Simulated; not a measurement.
Gas-phase electronic energies from the program, PBE0-D4/def2-TZVP geometries. CBS: MP2 limit from def2 TZ/QZ plus the TZ coupled-cluster correction, frozen cores. This one scheme is used for every species. DFT in def2-TZVPP. Each species was taken in one conformer, which may not be the lowest.

`FCC=C(F)F` + NH₃ → `NC=C(F)F` + `CF`  (substitution at a C–C bond)

```tsv
species	r2SCAN-D4 energy (Eh)
`FCC=C(F)F`	-415.60671
NH₃	-56.54866
`NC=C(F)F`	-332.40672
`CF`	-139.73237
```

(1) Work out ΔE.

(2) What do rigid-rotor, harmonic-oscillator terms from PBE0-D4/def2-TZVP frequencies (298.15 K, 1 bar) make of the CCSD(T)/CBS value? (Best estimate.)

Largest T1 diagnostic among the species: 0.012.

Answers

(1) ΔE = (-332.40672) + (-139.73237) − (-415.60671) − (-56.54866) = 0.01628 Eh = +42.7 kJ/mol. CCSD(T)/CBS gives +45.2 kJ/mol.

(2) The program gave: ΔZPE = +2.1 kJ/mol, ΔH = +45.6 kJ/mol, ΔS = 5 J/(mol·K), ΔG = +44.1 kJ/mol.

In def2-TZVPP, CCSD(T) changes the Hartree–Fock value by +5.5 kJ/mol (the triples alone add +0.7 kJ/mol) and MP2 changes it by +8.5 kJ/mol. At CCSD(T), def2-SVP lies −10.2 kJ/mol from the extrapolated value and def2-TZVPP +0.4 kJ/mol.

Wall times of runs on species here (4 to 9 atoms): PBE0-D4/def2-TZVPP single point (4 runs), 0.46 to 7 s each; CCSD(T)/def2-TZVPP single point (4 runs), 1.5 s to 2.7 min each. They ran on 2 to 4 threads of various AMD EPYC and Intel Xeon processors (where recorded). Some hosts were shared with other jobs. The program was a development build.
